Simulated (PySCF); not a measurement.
# C₄H₇F: core binding energies at several levels of theory

How much do the core binding energies of C₄H₇F (`C/C=C(\C)F`) depend on the level of theory, and what does each level cost?

Computed with PySCF 2.14.0, with density-fitted response routines of our own, on a single molecule in the gas phase. Atoms are numbered from 0 throughout.

## 1. The molecule as given

12 atoms, charge 0, multiplicity 1; geometry from: GFN2-xTB. The atoms were then displaced at random by about 0.01 Å, so the start is not that level's minimum.

Bonds of the start (Å): C0–C1 1.52, C1–C2 1.33, C2–C3 1.46, C2–F4 1.35, C0–H5 1.09, C0–H6 1.07, C0–H7 1.08, C1–H8 1.09, C3–H9 1.11, C3–H10 1.11, C3–H11 1.07.

## 2. Optimising the geometry at PBE0-D3(BJ)/def2-SVP

What the job is given:

```
{"job": {"xc": "PBE0", "basis": "def2-SVP", "d3": "d3bj", "grid": 1, "shake": 0.01, "kind": "geom"}, "charge": 0, "multiplicity": 1}
C      1.564970    -0.414310    -0.464820
C      0.617580     0.759390    -0.260160
C     -0.653450     0.702850     0.141400
C     -1.456960    -0.456320     0.505520
F     -1.312150     1.876740     0.270540
H      1.881660    -0.398830    -1.506030
H      1.079680    -1.340970    -0.245310
H      2.438460    -0.274060     0.161100
H      1.037710     1.746190    -0.443690
H     -2.371660    -0.479270    -0.125240
H     -1.841920    -0.358170     1.547110
H     -0.944230    -1.391500     0.410560
```

The run is started by

```console
OMP_NUM_THREADS=1 python probes_run.py task.json out
```

This one command runs all jobs of the session in turn.

Log:

```text
step   0  E = -255.98810751  max force = 0.035670
step   1  E = -255.99092029  max force = 0.006002
step   2  E = -255.99143603  max force = 0.002260
step   3  E = -255.99140266  max force = 0.002079
step   4  E = -255.99152888  max force = 0.001200
step   5  E = -255.99157093  max force = 0.000769
step   6  E = -255.99162581  max force = 0.001474
step   7  E = -255.99168834  max force = 0.000935
step   8  E = -255.99170891  max force = 0.000226
step   9  E = -255.99171071  max force = 0.000105
optimisation converged
```

It took 59 s on 1 thread of Arm Neoverse N1, shared host; peak memory 0.43 GiB.

Step by step:

| step | energy from step 0 (eV) | largest force component (eV/Å) |
| --- | --- | --- |
| 0 | 0.0000 | 1.8342 |
| 1 | -0.0765 | 0.3086 |
| 2 | -0.0906 | 0.1162 |
| 3 | -0.0897 | 0.1069 |
| 4 | -0.0931 | 0.0617 |
| 5 | -0.0942 | 0.0395 |
| 6 | -0.0957 | 0.0758 |
| 7 | -0.0974 | 0.0481 |
| 8 | -0.0980 | 0.0116 |
| 9 | -0.0980 | 0.0054 |

Close pairs (by a distance rule), those that changed most:

| bond | before (Å) | after (Å) | change (Å) |
| --- | --- | --- | --- |
| C0–C1 | 1.522 | 1.492 | -0.030 |
| C0–H6 | 1.069 | 1.099 | +0.030 |
| C2–C3 | 1.457 | 1.485 | +0.028 |
| C3–H11 | 1.071 | 1.096 | +0.025 |
| C0–H7 | 1.084 | 1.103 | +0.019 |
| C0–H5 | 1.088 | 1.103 | +0.014 |
| C3–H10 | 1.115 | 1.102 | -0.013 |
| C3–H9 | 1.111 | 1.102 | -0.010 |

The final coordinates are the input of the step that follows.

| at the end point | value |
| --- | --- |
| point group (found at 0.08 Å tolerance) | Cs |
| rotational constants (GHz, main isotopes) | 8.685, 3.608, 2.633 |
| dipole moment (D) | 1.65 |

## 3. Core holes by ΔSCF: SCAN, X2C

What the job is given:

```
{"job": {"kind": "xps"}, "charge": 0, "multiplicity": 1}
C      1.391612    -0.289746    -0.881848
C      0.598809     0.802886    -0.247113
C     -0.542045     0.672862     0.432243
C     -1.334065    -0.542671     0.748011
F     -1.118939     1.778782     0.937520
H      1.489149    -0.130648    -1.968750
H      0.944830    -1.282328    -0.731145
H      2.416724    -0.322225    -0.476696
H      0.979983     1.825465    -0.338410
H     -2.355486    -0.441576     0.347445
H     -1.424864    -0.663036     1.839582
H     -0.880669    -1.449100     0.330473
```

Level: delta-SCF UKS SCAN, pcX-2 on the ionised atom, pcseg-1 elsewhere, spin-free X2C.

Log:

```text
ground state, core basis on atom 0 (C), 136 functions
  cycle   1  E = -256.39626879  |g| = 5.55e-01
  cycle   2  E = -256.32967834  |g| = 7.69e-01
  cycle   3  E = -256.45973062  |g| = 1.51e-01
  cycle   4  E = -256.46560134  |g| = 4.77e-02
  cycle   5  E = -256.46610114  |g| = 2.03e-02
  cycle   6  E = -256.46617811  |g| = 5.93e-03
  cycle   7  E = -256.46618535  |g| = 1.11e-03
  cycle   8  E = -256.46618551  |g| = 5.44e-04
  cycle   9  E = -256.46618621  |g| = 4.52e-05
  E(ground) = -256.47019307 Eh
hole in C 1s of atom 0
  cycle   1  E = -245.21741437  |g| = 1.50e+00
  cycle   2  E = -244.63057713  |g| = 1.75e+00
  cycle   3  E = -245.69277592  |g| = 4.23e-01
  cycle   4  E = -245.71646260  |g| = 3.44e-01
  cycle   5  E = -245.77142920  |g| = 4.88e-02
  cycle   6  E = -245.77214049  |g| = 2.15e-02
  cycle   7  E = -245.77232644  |g| = 9.96e-03
  cycle   8  E = -245.77236840  |g| = 4.46e-03
  cycle   9  E = -245.77238011  |g| = 1.28e-03
  cycle  10  E = -245.77238416  |g| = 7.31e-04
  cycle  11  E = -245.77238489  |g| = 3.87e-04
  E(ion) = -245.77588060 Eh   <S^2> = 0.7683   hole on atom = 1.000   binding energy = 291.007 eV
ground state, core basis on atom 1 (C), 136 functions
  cycle   1  E = -256.46890355  |g| = 5.94e-02
  cycle   2  E = -256.46870680  |g| = 3.55e-02
  cycle   3  E = -256.46866379  |g| = 3.72e-02
  cycle   4  E = -256.46900324  |g| = 9.32e-03
  cycle   5  E = -256.46902661  |g| = 6.80e-04
  cycle   6  E = -256.46902675  |g| = 2.25e-04
  E(ground) = -256.47375153 Eh
hole in C 1s of atom 1
  cycle   1  E = -245.22857717  |g| = 1.51e+00
  cycle   2  E = -244.40337568  |g| = 1.93e+00
  cycle   3  E = -245.70172149  |g| = 5.04e-01
  cycle   4  E = -245.75999237  |g| = 3.53e-01
  cycle   5  E = -245.80082840  |g| = 8.55e-02
  cycle   6  E = -245.80323839  |g| = 3.22e-02
  cycle   7  E = -245.80376573  |g| = 9.90e-03
  cycle   8  E = -245.80384043  |g| = 5.30e-03
  cycle   9  E = -245.80386710  |g| = 2.44e-03
  cycle  10  E = -245.80387982  |g| = 9.84e-04
  cycle  11  E = -245.80387996  |g| = 2.77e-04
  E(ion) = -245.80803657 Eh   <S^2> = 0.7884   hole on atom = 1.000   binding energy = 290.229 eV
ground state, core basis on atom 2 (C), 136 functions
  cycle   1  E = -256.47309463  |g| = 6.01e-02
  cycle   2  E = -256.47284578  |g| = 3.94e-02
  cycle   3  E = -256.47277107  |g| = 4.28e-02
  cycle   4  E = -256.47320363  |g| = 6.55e-03
  cycle   5  E = -256.47321377  |g| = 1.27e-03
  cycle   6  E = -256.47321550  |g| = 3.91e-04
  E(ground) = -256.47776042 Eh
hole in C 1s of atom 2
  cycle   1  E = -245.15206081  |g| = 1.51e+00
  cycle   2  E = -243.91182172  |g| = 2.20e+00
  cycle   3  E = -245.63061841  |g| = 4.61e-01
  cycle   4  E = -245.69450675  |g| = 2.45e-01
  cycle   5  E = -245.72076133  |g| = 7.52e-02
  cycle   6  E = -245.72328838  |g| = 3.78e-02
  cycle   7  E = -245.72392410  |g| = 1.04e-02
  cycle   8  E = -245.72401451  |g| = 5.99e-03
  cycle   9  E = -245.72405702  |g| = 3.72e-03
  cycle  10  E = -245.72409745  |g| = 2.23e-03
  cycle  11  E = -245.72410941  |g| = 9.85e-04
  cycle  12  E = -245.72411267  |g| = 5.00e-04
  E(ion) = -245.72871345 Eh   <S^2> = 0.8101   hole on atom = 1.000   binding energy = 292.496 eV
ground state, core basis on atom 3 (C), 136 functions
  cycle   1  E = -256.46646368  |g| = 5.81e-02
  cycle   2  E = -256.46636417  |g| = 2.72e-02
  cycle   3  E = -256.46626636  |g| = 3.34e-02
  cycle   4  E = -256.46653302  |g| = 8.19e-03
  cycle   5  E = -256.46654999  |g| = 5.89e-04
  cycle   6  E = -256.46655043  |g| = 2.71e-04
  E(ground) = -256.47077418 Eh
hole in C 1s of atom 3
  cycle   1  E = -245.21172065  |g| = 1.50e+00
  cycle   2  E = -244.58774337  |g| = 1.77e+00
  cycle   3  E = -245.67535220  |g| = 4.39e-01
  cycle   4  E = -245.70335460  |g| = 3.44e-01
  cycle   5  E = -245.76351492  |g| = 6.67e-02
  cycle   6  E = -245.76490027  |g| = 3.87e-02
  cycle   7  E = -245.76541573  |g| = 8.95e-03
  cycle   8  E = -245.76544963  |g| = 4.71e-03
  cycle   9  E = -245.76546648  |g| = 1.50e-03
  cycle  10  E = -245.76547280  |g| = 1.17e-03
  cycle  11  E = -245.76547892  |g| = 9.37e-04
  cycle  12  E = -245.76548455  |g| = 7.24e-04
  cycle  13  E = -245.76548984  |g| = 3.55e-04
  E(ion) = -245.76926117 Eh   <S^2> = 0.7696   hole on atom = 1.000   binding energy = 291.203 eV
ground state, core basis on atom 4 (F), 136 functions
  cycle   1  E = -256.51214374  |g| = 1.16e-01
  cycle   2  E = -256.51172012  |g| = 5.81e-02
  cycle   3  E = -256.51121191  |g| = 7.52e-02
  cycle   4  E = -256.51229133  |g| = 1.05e-02
  cycle   5  E = -256.51231835  |g| = 1.55e-03
  cycle   6  E = -256.51231872  |g| = 3.95e-04
  E(ground) = -256.51879482 Eh
hole in F 1s of atom 4
  cycle   1  E = -230.15862080  |g| = 2.58e+00
  cycle   2  E = -229.85584333  |g| = 2.25e+00
  cycle   3  E = -230.82363701  |g| = 6.64e-01
  cycle   4  E = -230.88893093  |g| = 5.54e-01
  cycle   5  E = -231.05298225  |g| = 5.07e-02
  cycle   6  E = -231.05380708  |g| = 3.23e-02
  cycle   7  E = -231.05435091  |g| = 5.48e-03
  cycle   8  E = -231.05436782  |g| = 1.93e-03
  cycle   9  E = -231.05437174  |g| = 1.16e-03
  cycle  10  E = -231.05437369  |g| = 8.23e-04
  cycle  11  E = -231.05437756  |g| = 6.59e-04
  cycle  12  E = -231.05438295  |g| = 3.53e-04
  E(ion) = -231.06720634 Eh   <S^2> = 0.7587   hole on atom = 1.000   binding energy = 692.573 eV
```

Run time: 53 s. Hardware: 1 thread of Arm Neoverse N1, shared host; peak memory 0.46 GiB.

The holes in one table. −ε is the ground-state orbital energy:

| hole | stands for | environment | ΔSCF (eV) | −ε (eV) | ⟨S²⟩ |
| --- | --- | --- | --- | --- | --- |
| C1s on C0 | C0 | allylic methyl carbon | 291.01 | 273.7 | 0.768 |
| C1s on C1 | C1 | alkene CH | 290.23 | 273.5 | 0.788 |
| C1s on C2 | C2 | fully substituted alkene carbon | 292.50 | 275.7 | 0.810 |
| C1s on C3 | C3 | allylic methyl carbon | 291.20 | 273.9 | 0.770 |
| F1s on F4 | F4 | vinylic fluorine | 692.57 | 666.7 | 0.759 |

## 4. Core-electron binding energies: B3LYP, X2C

Settings changed since step 3:

```diff
@@ -1,2 +1,2 @@
-{"job": {"kind": "xps"}, "charge": 0, "multiplicity": 1}
+{"job": {"kind": "xps", "xc": "B3LYP"}, "charge": 0, "multiplicity": 1}
 C      1.391612    -0.289746    -0.881848
```

Level: delta-SCF UKS B3LYP, pcX-2 on the ionised atom, pcseg-1 elsewhere, spin-free X2C.

Log:

```text
ground state, core basis on atom 0 (C), 136 functions
  cycle   1  E = -256.52452021  |g| = 5.09e-01
  cycle   2  E = -256.48051384  |g| = 6.95e-01
  cycle   3  E = -256.57800032  |g| = 9.91e-02
  cycle   4  E = -256.58028310  |g| = 3.71e-02
  cycle   5  E = -256.58059150  |g| = 1.12e-02
  cycle   6  E = -256.58061548  |g| = 3.65e-03
  cycle   7  E = -256.58061823  |g| = 4.82e-04
  E(ground) = -256.58129152 Eh
hole in C 1s of atom 0
  cycle   1  E = -245.33483258  |g| = 1.51e+00
  cycle   2  E = -244.89723335  |g| = 1.67e+00
  cycle   3  E = -245.84039300  |g| = 3.11e-01
  cycle   4  E = -245.86169579  |g| = 2.10e-01
  cycle   5  E = -245.88173284  |g| = 2.69e-02
  cycle   6  E = -245.88203961  |g| = 8.27e-03
  cycle   7  E = -245.88207774  |g| = 2.21e-03
  cycle   8  E = -245.88208045  |g| = 1.56e-03
  cycle   9  E = -245.88208166  |g| = 5.38e-04
  cycle  10  E = -245.88208193  |g| = 1.61e-04
  E(ion) = -245.88276748 Eh   <S^2> = 0.7596   hole on atom = 1.000   binding energy = 291.122 eV
ground state, core basis on atom 1 (C), 136 functions
  cycle   1  E = -256.58319758  |g| = 4.30e-02
  cycle   2  E = -256.58314119  |g| = 2.17e-02
  cycle   3  E = -256.58313786  |g| = 2.19e-02
  cycle   4  E = -256.58324989  |g| = 3.72e-03
  cycle   5  E = -256.58325313  |g| = 2.75e-04
  E(ground) = -256.58402428 Eh
hole in C 1s of atom 1
  cycle   1  E = -245.34485043  |g| = 1.52e+00
  cycle   2  E = -244.67915148  |g| = 1.85e+00
  cycle   3  E = -245.85110761  |g| = 3.89e-01
  cycle   4  E = -245.89160974  |g| = 2.41e-01
  cycle   5  E = -245.91097478  |g| = 4.90e-02
  cycle   6  E = -245.91178677  |g| = 1.68e-02
  cycle   7  E = -245.91193357  |g| = 3.91e-03
  cycle   8  E = -245.91195019  |g| = 2.10e-03
  cycle   9  E = -245.91195584  |g| = 9.48e-04
  cycle  10  E = -245.91195933  |g| = 3.47e-04
  E(ion) = -245.91265652 Eh   <S^2> = 0.7681   hole on atom = 1.000   binding energy = 290.383 eV
ground state, core basis on atom 2 (C), 136 functions
  cycle   1  E = -256.58680316  |g| = 4.99e-02
  cycle   2  E = -256.58644831  |g| = 4.96e-02
  cycle   3  E = -256.58689484  |g| = 2.01e-02
  cycle   4  E = -256.58698490  |g| = 5.41e-03
  cycle   5  E = -256.58699168  |g| = 5.02e-04
  cycle   6  E = -256.58699199  |g| = 1.20e-04
  E(ground) = -256.58776096 Eh
hole in C 1s of atom 2
  cycle   1  E = -245.26948709  |g| = 1.52e+00
  cycle   2  E = -244.34069629  |g| = 2.06e+00
  cycle   3  E = -245.77367704  |g| = 3.84e-01
  cycle   4  E = -245.81928701  |g| = 1.89e-01
  cycle   5  E = -245.83290973  |g| = 3.74e-02
  cycle   6  E = -245.83356789  |g| = 8.66e-03
  cycle   7  E = -245.83361976  |g| = 4.18e-03
  cycle   8  E = -245.83364858  |g| = 2.71e-03
  cycle   9  E = -245.83366005  |g| = 1.45e-03
  cycle  10  E = -245.83366637  |g| = 6.10e-04
  cycle  11  E = -245.83366666  |g| = 1.80e-04
  E(ion) = -245.83437414 Eh   <S^2> = 0.7764   hole on atom = 1.000   binding energy = 292.615 eV
ground state, core basis on atom 3 (C), 136 functions
  cycle   1  E = -256.58097919  |g| = 4.41e-02
  cycle   2  E = -256.58095110  |g| = 2.21e-02
  cycle   3  E = -256.58100178  |g| = 1.59e-02
  cycle   4  E = -256.58104988  |g| = 2.76e-03
  cycle   5  E = -256.58105191  |g| = 2.59e-04
  E(ground) = -256.58173186 Eh
hole in C 1s of atom 3
  cycle   1  E = -245.33008580  |g| = 1.51e+00
  cycle   2  E = -244.87906875  |g| = 1.68e+00
  cycle   3  E = -245.82883385  |g| = 3.29e-01
  cycle   4  E = -245.85046271  |g| = 2.32e-01
  cycle   5  E = -245.87574932  |g| = 3.28e-02
  cycle   6  E = -245.87615056  |g| = 1.64e-02
  cycle   7  E = -245.87624859  |g| = 3.43e-03
  cycle   8  E = -245.87625455  |g| = 1.47e-03
  cycle   9  E = -245.87625570  |g| = 4.15e-04
  E(ion) = -245.87689977 Eh   <S^2> = 0.7593   hole on atom = 1.000   binding energy = 291.293 eV
ground state, core basis on atom 4 (F), 136 functions
  cycle   1  E = -256.63229778  |g| = 8.09e-02
  cycle   2  E = -256.63216136  |g| = 4.12e-02
  cycle   3  E = -256.63216440  |g| = 4.00e-02
  cycle   4  E = -256.63240436  |g| = 3.73e-03
  cycle   5  E = -256.63240705  |g| = 1.02e-03
  cycle   6  E = -256.63240667  |g| = 1.92e-04
  E(ground) = -256.63311886 Eh
hole in F 1s of atom 4
  cycle   1  E = -230.28879284  |g| = 2.60e+00
  cycle   2  E = -230.16896649  |g| = 2.18e+00
  cycle   3  E = -231.08622609  |g| = 4.85e-01
  cycle   4  E = -231.10009186  |g| = 4.24e-01
  cycle   5  E = -231.19141941  |g| = 2.98e-02
  cycle   6  E = -231.19169478  |g| = 1.73e-02
  cycle   7  E = -231.19184835  |g| = 1.52e-03
  cycle   8  E = -231.19184874  |g| = 6.26e-04
  cycle   9  E = -231.19184944  |g| = 1.96e-04
  E(ion) = -231.19260952 Eh   <S^2> = 0.7547   hole on atom = 1.000   binding energy = 692.272 eV
```

It took 55 s on 1 thread of Arm Neoverse N1, shared host; peak memory 0.57 GiB.

Binding energies by hole, beside the orbital energy of the ground state; the difference holds orbital relaxation and, for a density functional, its self-interaction error:

| hole | stands for | environment | ΔSCF (eV) | −ε (eV) | ⟨S²⟩ |
| --- | --- | --- | --- | --- | --- |
| C1s on C0 | C0 | allylic methyl carbon | 291.12 | 277.1 | 0.760 |
| C1s on C1 | C1 | alkene CH | 290.38 | 276.9 | 0.768 |
| C1s on C2 | C2 | fully substituted alkene carbon | 292.61 | 279.1 | 0.776 |
| C1s on C3 | C3 | allylic methyl carbon | 291.29 | 277.2 | 0.759 |
| F1s on F4 | F4 | vinylic fluorine | 692.27 | 672.2 | 0.755 |

## 5. Core holes by ΔSCF: PBE0, X2C

Settings changed since step 4:

```diff
@@ -1,2 +1,2 @@
-{"job": {"kind": "xps", "xc": "B3LYP"}, "charge": 0, "multiplicity": 1}
+{"job": {"kind": "xps", "xc": "PBE0"}, "charge": 0, "multiplicity": 1}
 C      1.391612    -0.289746    -0.881848
```

Method: delta-SCF UKS PBE0, pcX-2 on the ionised atom, pcseg-1 elsewhere, spin-free X2C.

Log:

```text
ground state, core basis on atom 0 (C), 136 functions
  cycle   1  E = -256.23513732  |g| = 4.63e-01
  cycle   2  E = -256.20891322  |g| = 5.95e-01
  cycle   3  E = -256.27930461  |g| = 8.18e-02
  cycle   4  E = -256.28082569  |g| = 3.19e-02
  cycle   5  E = -256.28105630  |g| = 8.79e-03
  cycle   6  E = -256.28106957  |g| = 3.05e-03
  cycle   7  E = -256.28107134  |g| = 3.34e-04
  E(ground) = -256.28160847 Eh
hole in C 1s of atom 0
  cycle   1  E = -245.05698434  |g| = 1.51e+00
  cycle   2  E = -244.74949762  |g| = 1.54e+00
  cycle   3  E = -245.56667243  |g| = 2.91e-01
  cycle   4  E = -245.58879747  |g| = 1.77e-01
  cycle   5  E = -245.60302607  |g| = 2.30e-02
  cycle   6  E = -245.60326020  |g| = 6.84e-03
  cycle   7  E = -245.60328719  |g| = 2.10e-03
  cycle   8  E = -245.60329189  |g| = 1.37e-03
  cycle   9  E = -245.60329286  |g| = 6.09e-04
  cycle  10  E = -245.60329353  |g| = 1.66e-04
  E(ion) = -245.60383686 Eh   <S^2> = 0.7626   hole on atom = 1.000   binding energy = 290.557 eV
ground state, core basis on atom 1 (C), 136 functions
  cycle   1  E = -256.28428311  |g| = 5.89e-02
  cycle   2  E = -256.28426559  |g| = 1.75e-02
  cycle   3  E = -256.28424428  |g| = 1.99e-02
  cycle   4  E = -256.28433406  |g| = 3.37e-03
  cycle   5  E = -256.28433702  |g| = 2.23e-04
  E(ground) = -256.28498768 Eh
hole in C 1s of atom 1
  cycle   1  E = -245.06630956  |g| = 1.52e+00
  cycle   2  E = -244.54435740  |g| = 1.73e+00
  cycle   3  E = -245.57729888  |g| = 3.68e-01
  cycle   4  E = -245.61799187  |g| = 2.03e-01
  cycle   5  E = -245.63202983  |g| = 4.13e-02
  cycle   6  E = -245.63263414  |g| = 1.41e-02
  cycle   7  E = -245.63274894  |g| = 4.11e-03
  cycle   8  E = -245.63277706  |g| = 2.39e-03
  cycle   9  E = -245.63278896  |g| = 1.18e-03
  cycle  10  E = -245.63279242  |g| = 3.94e-04
  E(ion) = -245.63337132 Eh   <S^2> = 0.7757   hole on atom = 1.000   binding energy = 289.845 eV
ground state, core basis on atom 2 (C), 136 functions
  cycle   1  E = -256.28833730  |g| = 6.50e-02
  cycle   2  E = -256.28799415  |g| = 4.92e-02
  cycle   3  E = -256.28833491  |g| = 3.00e-02
  cycle   4  E = -256.28855051  |g| = 4.14e-03
  cycle   5  E = -256.28855307  |g| = 3.53e-04
  E(ground) = -256.28921854 Eh
hole in C 1s of atom 2
  cycle   1  E = -244.99101024  |g| = 1.52e+00
  cycle   2  E = -244.23606165  |g| = 1.94e+00
  cycle   3  E = -245.49755039  |g| = 3.73e-01
  cycle   4  E = -245.54350184  |g| = 1.64e-01
  cycle   5  E = -245.55381329  |g| = 3.27e-02
  cycle   6  E = -245.55436795  |g| = 8.24e-03
  cycle   7  E = -245.55444267  |g| = 4.75e-03
  cycle   8  E = -245.55450086  |g| = 3.16e-03
  cycle   9  E = -245.55452428  |g| = 1.87e-03
  cycle  10  E = -245.55453425  |g| = 7.27e-04
  cycle  11  E = -245.55453480  |g| = 1.88e-04
  E(ion) = -245.55513610 Eh   <S^2> = 0.7903   hole on atom = 1.000   binding energy = 292.089 eV
ground state, core basis on atom 3 (C), 136 functions
  cycle   1  E = -256.28149424  |g| = 6.01e-02
  cycle   2  E = -256.28146533  |g| = 2.30e-02
  cycle   3  E = -256.28148849  |g| = 2.06e-02
  cycle   4  E = -256.28158061  |g| = 3.72e-03
  cycle   5  E = -256.28158381  |g| = 4.37e-04
  E(ground) = -256.28212530 Eh
hole in C 1s of atom 3
  cycle   1  E = -245.05254142  |g| = 1.51e+00
  cycle   2  E = -244.73623322  |g| = 1.55e+00
  cycle   3  E = -245.55623206  |g| = 3.07e-01
  cycle   4  E = -245.57903336  |g| = 1.98e-01
  cycle   5  E = -245.59730560  |g| = 2.71e-02
  cycle   6  E = -245.59758999  |g| = 1.29e-02
  cycle   7  E = -245.59765431  |g| = 3.02e-03
  cycle   8  E = -245.59765998  |g| = 1.53e-03
  cycle   9  E = -245.59766268  |g| = 4.56e-04
  E(ion) = -245.59817598 Eh   <S^2> = 0.7621   hole on atom = 1.000   binding energy = 290.725 eV
ground state, core basis on atom 4 (F), 136 functions
  cycle   1  E = -256.33331255  |g| = 1.09e-01
  cycle   2  E = -256.33320862  |g| = 3.99e-02
  cycle   3  E = -256.33315387  |g| = 4.44e-02
  cycle   4  E = -256.33344705  |g| = 3.39e-03
  cycle   5  E = -256.33344967  |g| = 9.13e-04
  cycle   6  E = -256.33345017  |g| = 2.20e-04
  E(ground) = -256.33408316 Eh
hole in F 1s of atom 4
  cycle   1  E = -230.00774787  |g| = 2.60e+00
  cycle   2  E = -230.00423448  |g| = 2.07e+00
  cycle   3  E = -230.83330399  |g| = 4.30e-01
  cycle   4  E = -230.84792324  |g| = 3.61e-01
  cycle   5  E = -230.91357622  |g| = 2.54e-02
  cycle   6  E = -230.91380393  |g| = 1.30e-02
  cycle   7  E = -230.91389035  |g| = 1.27e-03
  cycle   8  E = -230.91389065  |g| = 5.26e-04
  cycle   9  E = -230.91389120  |g| = 2.11e-04
  E(ion) = -230.91454375 Eh   <S^2> = 0.7554   hole on atom = 1.000   binding energy = 691.701 eV
```

Wall time 53 s (1 thread of Arm Neoverse N1, shared host); peak memory 0.57 GiB.

The holes in one table. −ε is the ground-state orbital energy:

| hole | stands for | environment | ΔSCF (eV) | −ε (eV) | ⟨S²⟩ |
| --- | --- | --- | --- | --- | --- |
| C1s on C0 | C0 | allylic methyl carbon | 290.56 | 278.4 | 0.763 |
| C1s on C1 | C1 | alkene CH | 289.85 | 278.3 | 0.776 |
| C1s on C2 | C2 | fully substituted alkene carbon | 292.09 | 280.4 | 0.790 |
| C1s on C3 | C3 | allylic methyl carbon | 290.73 | 278.6 | 0.762 |
| F1s on F4 | F4 | vinylic fluorine | 691.70 | 674.6 | 0.755 |

(Part 1 of 3 ends here.)
